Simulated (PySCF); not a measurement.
**FCI/STO-6G run of BHSCl (SMILES S[B]Cl)**

What is the vertical doublet–quartet gap of BHSCl at FCI/STO-6G? Input form: a Python script.

The results are computed with PySCF 2.14.0.

9 further runs of the same task are left out: 9 set aside as unsound or not needed.

### Step 1. The structure to begin with

BHSCl: 4 atoms, total charge 0, spin state doublet. As SMILES, `S[B]Cl`. The shape is that of a PBE0-D4/def2-TZVP optimisation.

Bond lengths: S1–B2 1.766 Å, B2–Cl3 1.722 Å, S1–H4 1.344 Å. Angles: S1–B2–Cl3 124.8°, B2–S1–H4 96.3°.

### Step 2. The energy at FCI/STO-6G

Input file input.py:

```python
# S[B]Cl
from pyscf import gto, scf, mcscf

mol = gto.M(
    atom=[
    ('S', (0.566400, -0.789100, 0.531400)),
    ('B', (-0.299600, 0.475700, -0.345800)),
    ('Cl', (-2.014100, 0.616000, -0.427300)),
    ('H', (1.802900, -0.362900, 0.221400)),
],
    basis='sto-6g',
    max_memory=1860,
    charge=0,
    verbose=4,
    spin=1,
)

myscf = scf.ROHF(mol)
myscf.conv_tol = 1e-10
myscf.kernel()
if not myscf.converged:
    myscf = myscf.newton().run(myscf.mo_coeff, myscf.mo_occ)

cas = mcscf.CASCI(myscf, myscf.mo_coeff.shape[-1] - 11, (mol.nelec[0] - 11, mol.nelec[1] - 11))  # full CI above the frozen core
cas.fix_spin_(ss=0.75)
cas.kernel()
energy = cas.e_tot
print('E(%s) = %.9f' % ('FCI', energy))
```

Launch:

```bash
$ OMP_NUM_THREADS=1 python input.py
```

Standard output:

```text
PySCF version 2.14.0

[INPUT] num. atoms = 4
[INPUT] num. electrons = 39
[INPUT] charge = 0
[INPUT] spin (= nelec alpha-beta = 2S) = 1
[INPUT] symmetry False subgroup None
[INPUT] Mole.unit = angstrom
[INPUT] Symbol           X                Y                Z      unit          X                Y                Z       unit  Magmom
[INPUT]  1 S      0.566400000000  -0.789100000000   0.531400000000 AA    1.070340876954  -1.491182884894   1.004200462594 Bohr   0.0
[INPUT]  2 B     -0.299600000000   0.475700000000  -0.345800000000 AA   -0.566161946920   0.898942717456  -0.653467293875 Bohr   0.0
[INPUT]  3 Cl    -2.014100000000   0.616000000000  -0.427300000000 AA   -3.806097387486   1.164071292732  -0.807479973027 Bohr   0.0
[INPUT]  4 H      1.802900000000  -0.362900000000   0.221400000000 AA    3.406987229978  -0.685781610605   0.418385363979 Bohr   0.0

nuclear repulsion = 106.345080246711
number of shells = 14
number of NR pGTOs = 144
number of NR cGTOs = 24
basis = sto-6g
ecp = {}

******** <class 'pyscf.scf.rohf.ROHF'> ********
method = ROHF
initial guess = minao
damping factor = 0
level_shift factor = 0
DIIS = <class 'pyscf.scf.diis.CDIIS'>
diis_start_cycle = 1
diis_space = 8
diis_damp = 0
SCF conv_tol = 1e-10
SCF conv_tol_grad = None
SCF max_cycles = 50
direct_scf = True
direct_scf_tol = 1e-13
num. doubly occ = 19  num. singly occ = 1
Set gradient conv threshold to 1e-05
init E= -879.248660685242
  HOMO = -0.023500468610803  LUMO = 0.159386261995911  gap/eV = 4.97660
cycle= 1 E= -879.282110953  delta_E= -0.0335  |g|= 0.316  |ddm|= 1.89
  HOMO = -0.073927734701179  LUMO = 0.206772759032745  gap/eV = 7.63825
cycle= 2 E= -879.343997924714  delta_E= -0.0619  |g|= 0.101  |ddm|= 0.703
  HOMO = -0.00735275769343502  LUMO = 0.261676630945681  gap/eV = 7.32066
cycle= 3 E= -879.35298611462  delta_E= -0.00899  |g|= 0.0337  |ddm|= 0.216
  HOMO = -0.0288104430197804  LUMO = 0.252489696698297  gap/eV = 7.65457
cycle= 4 E= -879.35388800825  delta_E= -0.000902  |g|= 0.00336  |ddm|= 0.0923
  HOMO = -0.029001004551196  LUMO = 0.253133850208987  gap/eV = 7.67728
cycle= 5 E= -879.353898455664  delta_E= -1.04e-05  |g|= 0.000943  |ddm|= 0.0086
  HOMO = -0.0289627388581465  LUMO = 0.253177545889604  gap/eV = 7.67743
cycle= 6 E= -879.353899252486  delta_E= -7.97e-07  |g|= 0.000221  |ddm|= 0.00209
  HOMO = -0.0289806284756936  LUMO = 0.253182796668221  gap/eV = 7.67806
cycle= 7 E= -879.35389930588  delta_E= -5.34e-08  |g|= 4.96e-05  |ddm|= 0.000566
  HOMO = -0.0289767735216082  LUMO = 0.253196679671403  gap/eV = 7.67833
cycle= 8 E= -879.353899308913  delta_E= -3.03e-09  |g|= 1.14e-05  |ddm|= 0.000139
  HOMO = -0.0289768473054538  LUMO = 0.25319652203856  gap/eV = 7.67833
cycle= 9 E= -879.353899309056  delta_E= -1.43e-10  |g|= 3.44e-06  |ddm|= 3.22e-05
  HOMO = -0.0289769662286424  LUMO = 0.25319689767629  gap/eV = 7.67834
cycle= 10 E= -879.353899309069  delta_E= -1.25e-11  |g|= 8.7e-07  |ddm|= 9.94e-06
  HOMO = -0.0289770192111394  LUMO = 0.253196858930929  gap/eV = 7.67834
Extra cycle  E= -879.35389930907  delta_E= -1.59e-12  |g|= 4.28e-07  |ddm|= 1.77e-06
converged SCF energy = -879.35389930907

******** <class 'pyscf.mcscf.casci.CASCI'> ********
CAS (9e+8e, 13o), ncore = 11, nvir = 0
natorb = False
canonicalization = True
sorting_mo_energy = False
******** <class 'pyscf.fci.addons.SpinPenaltyFCISolver'> ********
max. cycles = 200
conv_tol = 1e-08
davidson only = True
linear dependence = 1e-12
level shift = 0.001
max iter space = 12
nroots = 1
pspace_size = 400
spin = None
Density matrix diagonal elements [1.9965394  1.99206288 1.97550628 1.97699442 1.98309663 1.98249534
 1.98521471 1.96542319 1.00069786 0.05705004 0.03312156 0.02878871
 0.02300898]
CASCI converged
CASCI E = -879.439521731274  E(CI) = -50.6396553160871  S^2 = 0.7500000
E(FCI) = -879.439521731
```

Run time: 24 s. Hardware: 1 thread of Arm Neoverse V1, shared host; peak memory 0.32 GiB.

### Step 3. The quartet, same level

Input file job.py:

```python
from pyscf import gto, scf, mcscf

mol = gto.M(
    atom='''
S        0.566400      -0.789100       0.531400
B       -0.299600       0.475700      -0.345800
Cl      -2.014100       0.616000      -0.427300
H        1.802900      -0.362900       0.221400
''',
    verbose=3,
    spin=3,
    max_memory=1860,
    charge=0,
    basis='sto-6g',
)

myscf = scf.ROHF(mol)
myscf.conv_tol = 1e-10
myscf.kernel()
if not myscf.converged:
    myscf = myscf.newton().run(myscf.mo_coeff, myscf.mo_occ)

cas = mcscf.CASCI(myscf, myscf.mo_coeff.shape[-1] - 11, (mol.nelec[0] - 11, mol.nelec[1] - 11))  # full CI above the frozen core
cas.fix_spin_(ss=3.75)
cas.kernel()
etot = cas.e_tot
print(f'total energy: {etot:.8f} hartree')
```

Launch:

```bash
$ OMP_NUM_THREADS=1 python job.py
```

Standard output:

```text
converged SCF energy = -879.183256282279
CASCI E = -879.239412970967  E(CI) = -50.4393052026060  S^2 = 3.7500000
total energy: -879.23941297 hartree
```

Wall time 16 s (1 thread of Arm Neoverse V1, shared host); peak memory 0.23 GiB.

### Step 4. What came out

Level: FCI/STO-6G, 11 core orbitals frozen.

| quantity | value |
| --- | --- |
| doublet: total energy | -879.43952 Eh |
| doublet: dipole moment (Hartree–Fock density) | 2.49 D |
| doublet: correlation energy (11 core orbitals frozen) | -85.6 mEh |
| quartet: total energy | -879.23941 Eh |
| quartet: dipole moment (Hartree–Fock density) | 6.80 D |
| quartet: correlation energy (11 core orbitals frozen) | -56.2 mEh |
| vertical energy of the quartet above the doublet | 5.445 eV |

What this shows: At this shape the quartet lies 5.45 eV (525 kJ/mol) above the doublet. In a minimal basis such a difference can be off by several eV, whatever the method. Mulliken charges (doublet) of the mean-field density run from -0.24 on Cl3 to +0.16 on B2; they depend strongly on the basis. Mulliken charges (quartet) of the mean-field density run from -0.35 on Cl3 to +0.45 on S1.
